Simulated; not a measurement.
Write a Python script for the DFT code, driven from Python that makes vertical spin-state energies of C3H6OS, SMILES C=C(S)CO. Settings (for the species named): B3LYP, cc-pVDZ basis, multiplicity 1.

The script, `spin_c3h6os.py`:
```python
"""Vertical spin-state energies of C3H6OS."""

import warnings

import dft
from rdkit import Chem
from rdkit.Chem import AllChem

BASIS_SET = "cc-pVDZ"
FUNCTIONAL = "b3lyp"

warnings.simplefilter("ignore", dft.DeckWarning)

# start geometry from RDKit
rd = Chem.AddHs(Chem.MolFromSmiles("C=C(S)CO"))
AllChem.EmbedMolecule(rd, randomSeed=630)
AllChem.UFFOptimizeMolecule(rd)
system = dft.Crystal.molecule()
for atom, xyz in zip(rd.GetAtoms(), rd.GetConformer().GetPositions()):
    system = system.atom(atom.GetSymbol(), xyz.round(5).tolist())

calc = (
    system.calculation()
    .basis(gaussian=BASIS_SET)
    .functional(FUNCTIONAL)
)
found = {}
for unpaired in [0, 2]:
    rep = calc.spin("collinear", total=unpaired).run(threads=1, backend="cpu").report
    s = unpaired / 2
    found[unpaired] = rep["free_energy_ev"]
    print(f"2S+1 = {unpaired + 1}: E = {found[unpaired]:.5f} eV, <S^2> = {abs(rep['mean_field']['state']['spin_squared']):.3f} (pure state {s * (s + 1):.2f})")
lowest = min(found, key=found.get)
for unpaired, e in found.items():
    print(f"multiplicity {unpaired + 1}: {96.485332 * (e - found[lowest]):.1f} kJ/mol above the lowest")
```

Running `python spin_c3h6os.py` prints:
```text
2S+1 = 1: E = -16090.67505 eV, <S^2> = 0.000 (pure state 0.00)
2S+1 = 3: E = -16086.69671 eV, <S^2> = 2.008 (pure state 2.00)
multiplicity 1: 0.0 kJ/mol above the lowest
multiplicity 3: 383.9 kJ/mol above the lowest
```

In order: multiplicity 1 (+0.00 eV) and multiplicity 3 (+3.98 eV), all at the one geometry.

Total energies depend on the basis set; only differences at equal settings carry meaning. The geometry is a force-field or estimated start, not a minimum of this method, and the basis set is short of its limit. All parts are taken at fixed geometry, without zero-point energy. b3lyp holds the VWN-RPA fit, as in Gaussian; the form of ORCA and Turbomole is b3lyp5. Timing: 19 s on 1 thread of Arm Neoverse V2 (shared host), peak memory 0.4 GiB.

(Lines on the test bed's own set-up are left out of the output.)
